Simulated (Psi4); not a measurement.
Complex: CH4 (SMILES C) (first 5 atoms) with CH4 (SMILES C); geometry from B3LYP-D3(BJ)/def2-TZVP.
(charge 0, multiplicity 1):
| atom | x (Å) | y (Å) | z (Å) |
|---|---|---|---|
| C | 0.0422 | -0.1121 | 0.0652 |
| H | -0.0644 | -1.0933 | 0.5255 |
| H | 0.0789 | -0.2194 | -1.0181 |
| H | -0.8074 | 0.5108 | 0.3411 |
| H | 0.9616 | 0.3540 | 0.4163 |
| C | -0.0422 | 0.1121 | 3.7348 |
| H | -0.2585 | 1.0755 | 3.2756 |
| H | -0.7935 | -0.6128 | 3.4249 |
| H | 0.9419 | -0.2279 | 3.4157 |
| H | -0.0587 | 0.2130 | 4.8192 |

Calculation: SAPT0/jun-cc-pV(D+d)Z in Psi4 1.11.

Task: Give the four SAPT terms and the total, and say what mostly holds the pair together.

Result: electrostatics -0.16, exchange 0.63, induction -0.03, dispersion -0.58, total -0.15 kcal/mol; the largest attraction is dispersion.
